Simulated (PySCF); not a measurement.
Two-dimensional NMR puzzle

Compound of formula C₄H₁₁N. Correlations simulated from computed shifts and the bond graph:

HSQC (one-bond C–H):
| δH | δC |
| --- | --- |
| 1.07 | 34.7 |

HMBC (two and three bonds, from the bond graph):
| δH | δC |
| --- | --- |
| 1.07 | 50.9, 34.7 |

Carbons without hydrogens: δ 50.9.

[PySCF 2.14: PBE0-D3(BJ)/def2-TZVP structure; B97-2/pcSseg-2 with gauge-including orbitals; one averaged value for each set of equivalent atoms; a single conformation; no relativistic terms; no solvent model]

References, each an isolated molecule treated in the same way: $^{1}$H (σref 31.64), $^{13}$C (σref 185.38) vs TMS.

Exchangeable hydrogens are left out of these lists.

Assemble the structure.

Answers

`CC(C)(C)N`.

Structure with atom numbers: `[CH3:1][C:2]([CH3:3])([CH3:4])[NH2:5]`. Hydrogens are named by the atom that carries them.

- δC 50.9 is C2, a fully substituted sp3 carbon bonded to N.
- δC 34.7 is C1/C3/C4, a methyl carbon (δH 1.07).
- HMBC from δH 1.07 reaches the proton-free carbon C2.

OH and NH positions are those of a molecule without intermolecular hydrogen bonds; in solution they move with solvent, concentration and temperature, and exchange usually removes their couplings. Shifts are as computed. Against solution values, carbons near 30 ppm lie about +3 ppm off and those near 130 ppm about +7 ppm. Of 1211 compounds with measured shifts, 218 miss one by over three times the rms of a fit or turn the order of signals round; such compounds aren't used in these exercises.

Time and hardware: the B97-2/pcSseg-2 NMR shielding run behind this (16 atoms in its input) needed 51 s (wall time) on one thread of Intel Xeon 6975P-C, with a peak memory of 1.4 GiB. The host was shared with other jobs, which can slow a run.
